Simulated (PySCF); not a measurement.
Gas-phase reaction: 4 CH3OH + C3H4 (allene) = 3 CH4 + 2 CH3COOH

Computed with PySCF and rigid-rotor harmonic-oscillator thermochemistry at 1 bar. Table values come from the NASA 1993 polynomials. † marks an energy on the PBE0/def2-TZVP geometry and frequencies. CCSD(T) freezes the core. All species are closed-shell singlets. CCSD(T) isn't extrapolated to the basis-set limit.

ωB97X-V/def2-TZVP† gives ΔH°(298 K) = -500.1 kJ.

Question: What does CCSD(T)/def2-SVP† give, and where does the table lie?

Answer: CCSD(T)/def2-SVP†: -531.5 kJ. Table: -475.5 kJ.
